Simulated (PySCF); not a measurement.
C₄H₉, charge +1. Atoms are numbered in the order given.

```xyz
13

C     -0.3321     1.4026     0.2495
C      0.0000     0.0000     0.0000
C      1.3545    -0.4880     0.2585
C     -1.0224    -0.9146    -0.5079
H     -0.7445     1.8412    -0.6926
H      0.4954     2.0215     0.6378
H     -1.2158     1.4459     0.9322
H      2.0801     0.1541    -0.2982
H      1.5219    -1.5559     0.0342
H      1.6138    -0.2631     1.3225
H     -0.6419    -1.3872    -1.4466
H     -1.0915    -1.7911     0.1821
H     -2.0175    -0.4656    -0.6716
```
Charge +1, spin multiplicity 1.

Geometry: PBE-D3(BJ)/def2-SVP. A frequency run showed that this geometry is not a minimum.

These are PySCF with M06-2X/def2-TZVP values and carry that method's errors.

ESP charges are fitted to the potential on shells at 1.4 to 2.0 van der Waals radii. Atomic charges (e):

| atom | meta-Löwdin | Mulliken | ESP fit | IAO |
|---|---|---|---|---|
| C1 | -0.35 | -0.45 | -0.58 | -0.44 |
| C2 | 0.40 | 0.30 | 0.67 | 0.39 |
| C3 | -0.35 | -0.45 | -0.59 | -0.44 |
| C4 | -0.35 | -0.45 | -0.58 | -0.44 |
| H5 | 0.19 | 0.24 | 0.24 | 0.22 |
| H6 | 0.16 | 0.20 | 0.21 | 0.19 |
| H7 | 0.19 | 0.24 | 0.24 | 0.22 |
| H8 | 0.19 | 0.24 | 0.24 | 0.22 |
| H9 | 0.16 | 0.20 | 0.21 | 0.19 |
| H10 | 0.19 | 0.24 | 0.24 | 0.22 |
| H11 | 0.19 | 0.24 | 0.24 | 0.22 |
| H12 | 0.19 | 0.24 | 0.24 | 0.22 |
| H13 | 0.16 | 0.20 | 0.21 | 0.19 |

Computed Mayer and Wiberg (Löwdin basis) orders of the bonds:
```csv
bond,Mayer,Wiberg
C1–C2,1.05,1.37
C2–C3,1.05,1.37
C2–C4,1.05,1.37
C1–H5,0.89,0.82
C1–H6,0.96,0.88
C1–H7,0.89,0.82
C3–H8,0.89,0.82
C3–H9,0.96,0.88
C3–H10,0.89,0.82
C4–H11,0.89,0.82
C4–H12,0.89,0.82
C4–H13,0.96,0.88
```
